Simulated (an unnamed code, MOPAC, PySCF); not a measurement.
Quantity: isomer energy relative to the lowest isomer of its set, in kcal/mol, for 18 gas-phase cases. Each level is set beside frozen-core CCSD(T)/cc-pVTZ (unnamed code) at the same geometry; that level has limits of its own, so these are differences and not errors against nature. The cases were drawn at random from main-group species without core potentials whose T1 diagnostic is under 0.02 (0.04 for open shells) and whose DFT solution showed no instability where it was tested. HF, MP2 and DFT values come from PySCF or the unnamed code, semi-empirical ones (differences of heats of formation) from MOPAC.

```json
[
 {"case": "`N[SiH2][SiH3]` against `[SiH3]N[SiH3]`", "reference level": "13.5", "PBE-D3(BJ)/def2-TZVP": "9.08"},
 {"case": "`COC` against `CCO` (C–C–O–H torsion 58°)", "reference level": "11.6", "PBE-D3(BJ)/def2-TZVP": "10.8"},
 {"case": "`C=C(C)O` (C–C–O–H torsion 0°) against `CC(C)=O`", "reference level": "11.5", "PBE-D3(BJ)/def2-TZVP": "12.0"},
 {"case": "`C[C@@H]1CO1` against `CC(C)=O`", "reference level": "28.7", "PBE-D3(BJ)/def2-TZVP": "27.3"},
 {"case": "`O[SiH2][SiH3]` (H–O–Si–Si torsion 180°) against `[SiH3]O[SiH3]`", "reference level": "24.8", "PBE-D3(BJ)/def2-TZVP": "20.2"},
 {"case": "`CCC=O` (C–C–C–O torsion 124°) against `CC(C)=O`", "reference level": "7.17", "PBE-D3(BJ)/def2-TZVP": "7.84"},
 {"case": "`C1CC1` against `C=CC`", "reference level": "7.61", "PBE-D3(BJ)/def2-TZVP": "5.42"},
 {"case": "`[SiH3]C1=CC1` against `C1=C[SiH2]C1`", "reference level": "32.7", "PBE-D3(BJ)/def2-TZVP": "31.5"},
 {"case": "`C#CCO` against `CC=C=O`", "reference level": "28.3", "PBE-D3(BJ)/def2-TZVP": "35.3"},
 {"case": "`[SiH3][Si]1=[SiH][SiH2]1` against `[SiH]1=[SiH][SiH2][SiH2]1`", "reference level": "20.0", "PBE-D3(BJ)/def2-TZVP": "19.7"},
 {"case": "`COCN` against `C[C@@H](N)O`", "reference level": "13.2", "PBE-D3(BJ)/def2-TZVP": "11.9"},
 {"case": "`C=C=C=C=C` against `C#CC#CC`", "reference level": "9.04", "PBE-D3(BJ)/def2-TZVP": "-0.27"},
 {"case": "`C#CCC#C` against `C#CC#CC`", "reference level": "10.6", "PBE-D3(BJ)/def2-TZVP": "16.2"},
 {"case": "`C[Si]1=CC1` against `C1=C[SiH2]C1`", "reference level": "48.3", "PBE-D3(BJ)/def2-TZVP": "43.9"},
 {"case": "`CNCO` (C–N–C–O torsion 57°, N–C–O–H torsion 71°) against `C[C@@H](N)O`", "reference level": "10.9", "PBE-D3(BJ)/def2-TZVP": "9.91"},
 {"case": "`O=c1cc1` against `C=C=C=O`", "reference level": "8.13", "PBE-D3(BJ)/def2-TZVP": "8.83"},
 {"case": "`C=C=CO` against `CC=C=O`", "reference level": "27.4", "PBE-D3(BJ)/def2-TZVP": "28.4"},
 {"case": "`BBC` against `BCB`", "reference level": "6.05", "PBE-D3(BJ)/def2-TZVP": "3.73"}
]
```

| level | cases | mean signed difference | mean absolute difference | largest |
|---|---|---|---|---|
| frozen-core CCSDT(Q)/6-31g | 18 | +0.34 | 3.76 | +11.2 |
| frozen-core CCSD(T)/6-31g | 18 | +0.33 | 3.73 | +10.9 |
| frozen-core CCSD(T)/cc-pVDZ | 18 | +0.34 | 1.93 | -5.51 |
| B3LYP-D3(BJ)/def2-TZVP | 9 | +1.17 | 1.57 | +4.32 |
| B3LYP/cc-pVTZ | 18 | -0.21 | 1.82 | -5.97 |
| BLYP/cc-pVTZ | 18 | -0.50 | 3.23 | -8.87 |
| CAM-B3LYP/cc-pVTZ | 18 | 0.00 | 1.19 | +2.76 |
| HSE06/cc-pVTZ | 18 | -0.92 | 2.15 | -5.69 |
| LC-ωPBE/cc-pVTZ | 18 | -0.62 | 2.32 | -8.70 |
| LDA/cc-pVTZ | 18 | -1.54 | 3.36 | -9.46 |
| PBE-D3(BJ)/def2-TZVP | 18 | -0.99 | 2.71 | -9.32 |
| PBE/cc-pVTZ | 18 | -1.34 | 3.00 | -9.05 |
| PBE0-D3(BJ)/def2-TZVP | 9 | -1.17 | 2.14 | -5.59 |
| PBE0/cc-pVTZ | 18 | -0.92 | 2.13 | -5.36 |
| r2SCAN/cc-pVTZ | 18 | -0.39 | 2.11 | -7.97 |
| r2SCAN0/cc-pVTZ | 18 | -0.31 | 1.63 | -4.71 |
| B3LYP/3-21G | 18 | +1.83 | 5.48 | +12.5 |
| B3LYP/6-311+G** | 18 | -0.26 | 1.88 | -5.80 |
| B3LYP/6-31G* | 18 | +0.07 | 3.32 | +9.99 |
| B3LYP/LANL2DZ | 5 | -2.68 | 5.10 | -6.88 |
| BP86/6-31G* | 18 | -0.79 | 4.34 | +12.4 |
| M06-2X/6-31G* | 18 | -0.76 | 3.24 | -6.55 |
| PBE/6-31G* | 18 | -0.99 | 4.65 | +13.3 |
| SVWN5/6-31G* | 18 | -1.21 | 4.61 | +12.7 |
| frozen-core MP2/6-31G* | 18 | +1.03 | 3.16 | +8.17 |
| HF/3-21G | 18 | +2.91 | 4.85 | +9.94 |
| HF/6-31G* | 18 | +1.89 | 4.28 | +14.2 |
| HF/STO-3G | 18 | +0.46 | 10.3 | +30.5 |
| AM1 | 18 | -2.83 | 6.65 | -21.9 |
| PM3 | 18 | -2.35 | 5.77 | -15.7 |
| PM6 | 18 | +2.31 | 6.16 | -20.4 |
| PM7 | 18 | -0.57 | 5.96 | -22.9 |

PBE-D3(BJ)/def2-TZVP lies farthest off for `C=C=C=C=C` against `C#CC#CC` (-9.32 kcal/mol); `C#CCO` against `CC=C=O` (+7.06 kcal/mol); `C#CCC#C` against `C#CC#CC` (+5.60 kcal/mol). It lies closest for `[SiH3][Si]1=[SiH][SiH2]1` against `[SiH]1=[SiH][SiH2][SiH2]1` (-0.30 kcal/mol); `C=C(C)O` (C–C–O–H torsion 0°) against `CC(C)=O` (+0.48 kcal/mol); `CCC=O` (C–C–C–O torsion 124°) against `CC(C)=O` (+0.67 kcal/mol).
